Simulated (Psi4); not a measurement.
**[CHO2]− (formate(1-)) at 3 levels**

We compute a comparison of 3 runs (M06/cc-pVQZ, SCS-OMP2/cc-pCVDZ) of [CHO2]− (formate(1-)). 

The results are computed with Psi4 1.11.

## Step 1: The molecule

The species is [CHO2]− (4 atoms), typed as a singlet with charge -1. SMILES: `O=C[O-]`. The shape is that of a GFN2-xTB optimisation.

Bond lengths: O1–C2 1.230 Å, C2–O3 1.230 Å, C2–H4 1.190 Å. Angles: O1–C2–O3 131.6°, O1–C2–H4 114.2°, O3–C2–H4 114.2°.

## Step 2: Energy and forces at M06/cc-pVQZ (density fitting) (run 1)

calc.dat reads:

```
memory 1600 mb

molecule mol {
  -1 1
  O     -1.175990     0.014290     0.420220
  C     -0.016140    -0.039450     0.015480
  O      0.782030    -0.972240    -0.052910
  H      0.410090     0.997400    -0.382790
  no_reorient
  no_com
}

set globals {
  basis    cc-pVQZ
  scf_type disk_df
}

gradient("m06")
```

On the command line:

```
$ psi4 calc.dat calc.out -n 1
```

calc.out:

```text
Psi4 1.11 release

gradient() will perform analytic gradient computation.

   => Loading Basis Set <=

    Name: CC-PVQZ
    Role: ORBITAL
    Keyword: BASIS

         ---------------------------------------------------------
                                   SCF
                              RKS Reference
                        1 Threads,   1525 MiB Core
         ---------------------------------------------------------

  ==> Geometry <==

    Molecular point group: c1
    Full point group: C1

[... 89 lines left out ...]
    Weights Tolerance      =       1.00E-15
[... 58 lines left out ...]
   @DF-RKS iter   5:  -189.19194840742253   -1.38169e-03   1.36223e-04 DIIS/ADIIS
[... 6 lines left out ...]
   @DF-RKS iter  12:  -189.19224434062082   -1.00329e-11   5.41250e-09 DIIS
[... 38 lines left out ...]
    DFT Exchange-Correlation Energy =     -17.1495560856570606
[... 124 lines left out ...]
    Weights Tolerance      =       1.00E-15
[... 1 line left out ...]
  -Total Gradient:
     Atom            X                  Y                   Z
    ------   -----------------  -----------------  -----------------
       1        0.011659454077    -0.000681137856    -0.004108141391
       2       -0.008989412742    -0.022076665731     0.008642855137
       3       -0.008177773467     0.009344653543     0.000677984551
       4        0.005476634695     0.013337099443    -0.005182226371

	total time  =          7 seconds =       0.12 minutes

    Psi4 run time: 0:00:40.76
```

Run time: 44 s. Hardware: 1 thread of AMD EPYC 7R43 (Zen 3), shared host; peak memory 1.3 GiB.

## Step 3: Energy and forces at M06/cc-pVQZ (density fitting, Cartesian functions) (run 2)

input.in reads:

```
memory 1600 mb

molecule m {
  -1 1
  O
  C 1 r2
  O 2 r3 1 a3
  H 2 r4 3 a4 1 d4

  r2 = 1.229616
  r3 = 1.229573
  a3 = 131.58857
  r4 = 1.189684
  a4 = 114.20364
  d4 = -179.91867
  no_reorient
  no_com
}

set basis cc-pVQZ
set scf_type disk_df
set puream false
set print 2
set d_convergence 1e-09
set maxiter 100

gradient('m06')
```

On the command line:

```
$ psi4 -n 1 input.in input.out
```

input.out:

```text
Psi4 1.11 release

gradient() will perform analytic gradient computation.

   => Loading Basis Set <=

    Name: CC-PVQZ
    Role: ORBITAL
    Keyword: BASIS

         ---------------------------------------------------------
                                   SCF
                              RKS Reference
                        1 Threads,   1525 MiB Core
         ---------------------------------------------------------

  ==> Geometry <==

    Molecular point group: c1
    Full point group: C1

[... 186 lines left out ...]
   @DF-RKS iter   5:  -189.19775132300381   -9.19404e-04   1.76158e-04 DIIS/ADIIS
[... 7 lines left out ...]
   @DF-RKS iter  13:  -189.19845835955593   -1.72520e-11   6.89997e-09 DIIS
[... 39 lines left out ...]
    Two-Electron Energy =                 155.7834572716747630
[... 163 lines left out ...]
    Weights Tolerance      =       1.00E-15
[... 49 lines left out ...]
  -Total Gradient:
     Atom            X                  Y                   Z
    ------   -----------------  -----------------  -----------------
       1        0.000066469960    -0.000144026449     0.011595951103
       2       -0.000210095273    -0.022295489184    -0.009978492328
       3        0.000066480707     0.008624005088    -0.007836693563
       4        0.000075781677     0.013727921302     0.006179734775

	total time  =         15 seconds =       0.25 minutes

    Psi4 run time: 0:02:01.61
```

Wall time 2.1 min (1 thread of AMD EPYC 7R43 (Zen 3), shared host); peak memory 1.1 GiB.

## Step 4: The energy at SCS-OMP2/cc-pCVDZ (fitted SCF) (run 3)

job.json reads:

```json
{
 "schema_name": "qcschema_input",
 "schema_version": 1,
 "molecule": {
  "schema_name": "qcschema_molecule",
  "schema_version": 2,
  "symbols": ["O", "C", "O", "H"],
  "geometry": [-2.22229903, 0.02700419, 0.79410071, -0.03050018, -0.0745497, 0.02925296, 1.47782252, -1.83726733, -0.09998541, 0.77495779, 1.88481284, -0.72336826],
  "molecular_charge": -1,
  "molecular_multiplicity": 1,
  "fix_com": true,
  "fix_orientation": true
 },
 "driver": "energy",
 "model": {
  "method": "scs-omp2",
  "basis": "cc-pCVDZ"
 },
 "keywords": {
  "reference": "rhf",
  "scf_type": "df",
  "mp2_type": "conv"
 }
}
```

On the command line:

```
$ psi4 --qcschema job.json -n 1 --memory 1600MB
```

stdout:

```text
Psi4 1.11 release

   => Loading Basis Set <=

    Name: CC-PCVDZ
    Role: ORBITAL
    Keyword: BASIS

         ---------------------------------------------------------
                                   SCF
                              RHF Reference
                        1 Threads,   1525 MiB Core
         ---------------------------------------------------------

  ==> Geometry <==

    Molecular point group: c1
    Full point group: C1

    Geometry (in Bohr), charge = -1, multiplicity = 1:

[... 96 lines left out ...]
   @DF-RHF iter   3:  -188.19584599221383   -4.82349e-02   5.04930e-04 DIIS/ADIIS
[... 37 lines left out ...]
  @DF-RHF Final Energy:  -188.19638600891079
[... 111 lines left out ...]
  LS_THC_WEIGHTS_TOLERANCE      => (empty)
[... 112 lines left out ...]
	SOS-PI-MP2 Total Energy (a.u.)     :  -188.84955145794646
[... 52 lines left out ...]
	OMP2 Total Energy (a.u.)           :  -188.82129193125380
[... 2 lines left out ...]
	total time  =         24 seconds =       0.40 minutes

    Psi4 run time: 0:00:27.43
```

The result, in JSON:

```text
{
 "driver": "energy",
 "model": {
  "method": "scs-omp2",
  "basis": "cc-pCVDZ"
 },
 "success": true,
 "return_result": -188.81436324835238,
 "properties": {
  "calcinfo_nbasis": 59,
  "calcinfo_nmo": 59,
  "calcinfo_nalpha": 12,
  "calcinfo_nbeta": 12,
  "calcinfo_natom": 4,
  "nuclear_repulsion_energy": 63.25125557842121,
  "return_energy": -188.81436324835238,
  "scf_one_electron_energy": -391.0529481105466,
  "scf_two_electron_energy": 139.6053065232146,
  "scf_dipole_moment": [0.3901738503528076, 0.9483312972675648, -0.3633730731502398],
  "scf_total_energy": -188.1963860089108,
  "scf_iterations": 12,
  "mp2_same_spin_correlation_energy": -0.1468254343662652,
  "mp2_opposite_spin_correlation_energy": -0.46645085079705045,
  "mp2_singles_energy": 0.0,
  "mp2_doubles_energy": -0.6132762851633157,
  "mp2_correlation_energy": -0.6134105430831198,
  "mp2_total_energy": -188.8097965519939
 }
}
```

Run time: 31 s. Hardware: 1 thread of AMD EPYC 7R43 (Zen 3), shared host; peak memory 0.26 GiB.

## Step 5: The series

```csv
run,level,Cartesian functions,density convergence threshold,SCF iteration cap,energy (Eh),HOMO energy (eV),LUMO energy (eV),HOMO–LUMO gap (eV),wall time
1,M06/cc-pVQZ (density fitting),no,–,–,-189.192244,-0.87,6.71,7.58,44 s
2,"M06/cc-pVQZ (density fitting, Cartesian functions)",yes,1e-09,100,-189.198458,-0.85,6.54,7.38,2.1 min
3,SCS-OMP2/cc-pCVDZ (fitted SCF),no,–,–,-188.814363,-4.16,11.81,15.98,31 s
```

## Step 6: Outcome

| quantity | value |
| --- | --- |
| run 3: total energy | -188.81436 Eh |
| run 3: HOMO energy (Hartree–Fock orbitals) | -4.16 eV |
| run 3: LUMO energy (Hartree–Fock orbitals) | 11.81 eV |
| run 3: HOMO–LUMO gap (Hartree–Fock orbitals) | 15.98 eV |
| run 3: correlation energy | -618.0 mEh |

In words: All runs together took 3.3 min, the longest 2.1 min.
